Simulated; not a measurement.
Reaction (substitution at a C–C bond): `C=C(C=S)CF` + NH₃ → `C=C(N)CF` + `C=S`

Computed with an electronic-structure code on PBE0-D4/def2-TZVP structures; ΔE is electronic, products minus reactants. CBS: MP2 limit from def2 TZ/QZ plus the TZ coupled-cluster correction, frozen cores. This one scheme is used for every species. Functionals use def2-TZVPP. B3LYP here is the variant with VWN-RPA as its local correlation; programs differ in this. Each species was taken in one conformer, which may not be the lowest.

| level | ΔE (kcal/mol) | difference from CCSD(T)/CBS |
| --- | --- | --- |
| PBE-D4 | 12.4 | -0.2 |
| r2SCAN-D4 | 12.9 | 0.3 |
| PBE0-D4 | 12.2 | -0.4 |
| B3LYP-D4 | 12.0 | -0.6 |
| ωB97X-V | 10.2 | -2.4 |
| ωB97M-V | 10.6 | -2.0 |
| PBE | 11.5 | -1.1 |
| r2SCAN | 12.6 | 0.0 |
| PBE0 | 11.3 | -1.3 |
| HF/def2-TZVPP | 9.2 | -3.4 |
| SCS-MP2/def2-TZVPP | 12.3 | -0.3 |
| CCSD/def2-TZVPP | 11.0 | -1.6 |
| MP2/def2-QZVPP | 14.0 | 1.4 |
| HF/CBS(def2) | 9.2 | -3.4 |
| MP2/CBS(def2) | 14.2 | 1.6 |
| CCSD/CBS(def2) | 11.6 | -1.0 |
| CCSD(T)/CBS | 12.6 | 0 |

Largest T1 diagnostic among the species: 0.016.

The D4 term adds +1.5 kcal/mol with B3LYP and +0.9 kcal/mol with PBE0; it sums over pairs of atoms, weighted by their polarisabilities, and B3LYP, whose exchange is more repulsive, gets the larger term. In def2-TZVPP, CCSD(T) changes the Hartree–Fock value by +2.8 kcal/mol (the triples alone add +1.0 kcal/mol) and MP2 changes it by +4.5 kcal/mol.

CCSD(T)/CBS has its own doubt, a few kJ/mol and more with outer-core shells, so smaller differences from it don't rank the levels.

Wall times of runs on species here (4 to 11 atoms): PBE0-D4/def2-TZVPP single point (4 runs), 0.46 to 3.4 s each on 2 to 4 threads; r2SCAN-D4/def2-TZVPP single point (4 runs), 1.4 to 5.5 s each on 2 to 4 threads; PBE0-D4/def2-TZVP vibrational analysis (2 runs), 7.5 to 12 s each on 2 threads; CCSD(T)/def2-TZVPP single point (4 runs), 1.6 s to 4 min each on 2 to 4 threads. They ran on AMD EPYC 7R13 or Arm Neoverse V1. The hosts were shared, and the program was a development build.
